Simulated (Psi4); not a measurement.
**C2H3FO (SMILES CO[C]F) at UB3LYP/6-31G(d) (spherical functions)**

What is the vertical triplet–singlet gap of C2H3FO at UB3LYP/6-31G* (spherical functions)? 

The results are computed with Psi4 1.11.

## 1. The structure to begin with

The species is C2H3FO (7 atoms), meant as a triplet with charge 0. As SMILES, `CO[C]F`. Geometry: relaxed at GFN2-xTB. This is one conformer, not always the lowest.

Bond lengths: C1–O2 1.448 Å, O2–C3 1.308 Å, C3–F4 1.353 Å, C1–H5 1.091 Å, C1–H6 1.087 Å, C1–H7 1.092 Å. Angles: C1–O2–C3 119.3°, O2–C3–F4 121.9°, O2–C1–H5 110.2°, O2–C1–H6 105.6°, O2–C1–H7 110.1°, H5–C1–H6 110.8°, H5–C1–H7 109.9°, H6–C1–H7 110.1°.

## 2. The energy at UB3LYP/6-31G(d) (spherical functions)

job.dat reads:

```
memory 1.6 GB

molecule geom {
  0 3
  C      0.341450     0.713210     0.251280
  O     -0.683500     0.051270    -0.529040
  C     -0.503330    -1.189390    -0.901810
  F     -0.894920    -2.231840    -0.132730
  H      0.561860     0.136950     1.150870
  H     -0.069260     1.686810     0.506780
  H      1.247700     0.832980    -0.345340
  symmetry c1
  no_reorient
  no_com
}

set basis 6-31G*
set reference uks
set puream true
set e_convergence 1e-09
set d_convergence 1e-08
set scf_type pk
set dft_radial_points 99
set dft_spherical_points 590
set maxiter 200

energy_value, wavefunction = energy("b3lyp", return_wfn=True)
```

Run with:

```sh
$ psi4 job.dat job.out -n 1
```

job.out:

```text
[...]
  Running in c1 symmetry.
[...]
  Nuclear repulsion =  114.430360447109976
[...]
  Multiplicity = 3
[...]
  Nalpha       = 17
  Nbeta        = 15
[...]
    Number of basis functions: 62
[...]
   @UKS iter   1:  -252.78861003876347   -3.75065e-01   8.04446e-03 ADIIS/DIIS
[...]
   @UKS iter  13:  -252.90644311689633   -1.76215e-12   4.34805e-09 DIIS
[...]
   @S^2 Observed:                2.003506331E+00
[...]
    Orbital Energies [Eh]
    ---------------------
    Alpha Occupied:
       1A    -24.712201     2A    -19.207682     3A    -10.301633
       4A    -10.245333     5A     -1.226802     6A     -1.093000
       7A     -0.751110     8A     -0.621508     9A     -0.546769
      10A     -0.502151    11A     -0.497720    12A     -0.446243
      13A     -0.444682    14A     -0.391753    15A     -0.351568
      16A     -0.271611    17A     -0.172268
    Alpha Virtual:
      18A      0.095086    19A      0.117958    20A      0.139272
      21A      0.150859    22A      0.208125    23A      0.300075
      24A      0.488422    25A      0.494545    26A      0.501293
[...]
  @UKS Final Energy:  -252.90644311689633
   => Energetics <=
    Nuclear Repulsion Energy =            114.4303604471099760
    One-Electron Energy =                -573.8305497956282579
    Two-Electron Energy =                 231.5516119580979080
    DFT Exchange-Correlation Energy =     -25.0578657264759634
    Empirical Dispersion Energy =           0.0000000000000000
    VV10 Nonlocal Energy =                  0.0000000000000000
    Total Energy =                       -252.9064431168963267
[...]
 Multipole Moments:
 ------------------------------------------------------------------------------------
     Multipole            Electronic (a.u.)      Nuclear  (a.u.)        Total (a.u.)
 ------------------------------------------------------------------------------------
 L = 1.  Multiply by 2.5417464519 to convert [e a0] to [Debye]
 Dipole X            :         24.6611865          -24.1001686            0.5610179
 Dipole Y            :         38.2111112          -37.5615949            0.6495164
 Dipole Z            :         15.5135437          -15.1513705            0.3621732
 Magnitude           :                                                    0.9315482
[...]
```

Wall time 13 s (1 thread of AMD EPYC 9R45 (Zen 5), shared host); peak memory 0.87 GiB.

## 3. The singlet: energy and forces at B3LYP/6-31G(d) (spherical functions)

c2h3fo.in reads:

```
memory 1600 mb

molecule {
  C      0.64524699     1.34777157     0.47485038
  O     -1.29162781     0.09688626    -0.99974071
  C     -0.95115585    -2.24762136    -1.70417392
  F     -1.69115370    -4.21756635    -0.25082335
  H      1.06176152     0.25879799     2.17482911
  H     -0.13088243     3.18760892     0.95767541
  H      2.35781129     1.57410407    -0.65259802
  units bohr
  symmetry c1
}

set {
  basis                6-31G*
  puream               true
  e_convergence        1e-09
  d_convergence        1e-08
  scf_type             pk
  dft_radial_points    99
  dft_spherical_points 590
}

e, wfn = gradient("b3lyp", return_wfn=True)
```

Run with:

```sh
$ psi4 -i c2h3fo.in -o c2h3fo.out -n 1
```

c2h3fo.out:

```text
[...]
  Running in c1 symmetry.
[...]
  Nuclear repulsion =  114.430360444075134
[...]
  Multiplicity = 1
[...]
  Nalpha       = 16
  Nbeta        = 16
[...]
    Number of basis functions: 62
[...]
   @RKS iter   1:  -252.82426050913992   -4.10715e-01   8.32105e-03 ADIIS/DIIS
[...]
   @RKS iter  12:  -252.94101250160097   -8.52651e-13   5.02962e-09 DIIS
[...]
    Orbital Energies [Eh]
    ---------------------
    Doubly Occupied:
       1A    -24.719540     2A    -19.202105     3A    -10.318990
       4A    -10.266220     5A     -1.231595     6A     -1.097038
       7A     -0.759249     8A     -0.621362     9A     -0.550263
      10A     -0.502395    11A     -0.494752    12A     -0.449511
      13A     -0.446409    14A     -0.393397    15A     -0.347686
      16A     -0.206053
[...]
  @RKS Final Energy:  -252.94101250160097
   => Energetics <=
    Nuclear Repulsion Energy =            114.4303604440751343
    One-Electron Energy =                -573.5534521844491564
    Two-Electron Energy =                 231.2110023511779673
    DFT Exchange-Correlation Energy =     -25.0289231124049039
    Empirical Dispersion Energy =           0.0000000000000000
    VV10 Nonlocal Energy =                  0.0000000000000000
    Total Energy =                       -252.9410125016009658
[...]
 Multipole Moments:
 ------------------------------------------------------------------------------------
     Multipole            Electronic (a.u.)      Nuclear  (a.u.)        Total (a.u.)
 ------------------------------------------------------------------------------------
 L = 1.  Multiply by 2.5417464519 to convert [e a0] to [Debye]
 Dipole X            :         -2.8912201            3.3221734            0.4309533
 Dipole Y            :         -5.0806638            5.9444224            0.8637585
 Dipole Z            :         -1.0513567            1.8807032            0.8293466
 Magnitude           :                                                    1.2726411
[...]
  -Total Gradient:
     Atom            X                  Y                   Z
    ------   -----------------  -----------------  -----------------
       1        0.002706163356    -0.000457911154    -0.004240311832
       2        0.014611285395     0.008989600617    -0.038068100547
       3       -0.027007692666     0.026180318780     0.072398451819
       4        0.009993872337    -0.034260584619    -0.029011844623
       5       -0.000060637523    -0.001346264296    -0.002617717687
       6        0.000205560277    -0.000712394133    -0.001208095659
       7       -0.000443676561     0.001605258394     0.002762349468
[...]
```

It took 9.3 s on 1 thread of AMD EPYC 9R45 (Zen 5), shared host; peak memory 0.87 GiB.

## 4. Outcome

Level: UB3LYP/6-31G* (spherical functions).

```
                                        quantity          value
                           triplet: total energy  -252.90644 Eh
                          triplet: dipole moment         2.37 D
     triplet: HOMO energy (highest over α and β)       -4.69 eV
      triplet: LUMO energy (lowest over α and β)       -2.61 eV
                                   triplet: ⟨S²⟩          2.004
                           singlet: total energy  -252.94101 Eh
                          singlet: dipole moment         3.23 D
                            singlet: HOMO energy       -5.61 eV
                            singlet: LUMO energy       -1.64 eV
                          singlet: HOMO–LUMO gap        3.96 eV
               singlet: largest force on an atom     4.195 eV/Å
vertical energy of the singlet above the triplet      -0.941 eV
```

**Reading.** At this shape the singlet lies 0.94 eV (90.8 kJ/mol) below the triplet.
